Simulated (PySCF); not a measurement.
Cl, charge +2, quartet (a state made from the parent by changing its charge; the spin is typed, not shown lowest).

PySCF was given this input:
```python
from pyscf import gto, scf, mp

mol = gto.M(
    atom='''
Cl    0.00000000    0.00000000    0.00000000
''',
    basis='cc-pvdz',
    charge=2,
    spin=3,
    verbose=4,
)

mf = scf.UHF(mol)
mf.kernel()

pt = mp.MP2(mf)
pt.kernel()
print('E(MP2) = %.10f' % pt.e_tot)
mf.analyze()
```

Question: Estimate the total energy that MP2/cc-pVDZ run with PySCF returns for this input.

Answer: -458.2842 Eh

Question: What is the computed MP2 correlation energy (MP2/cc-pVDZ)?

Answer: -0.0761 Eh

Question: What SCF-reference HOMO energy does MP2/cc-pVDZ give?

Answer: -39.67 eV

Question: Predict the number of basis functions from MP2/cc-pVDZ.

Answer: 18

Question: Predict the SCF-reference <S^2> from MP2/cc-pVDZ.

Answer: 3.751

These values belong to the state on which the SCF converged, which isn't shown to be the lowest.
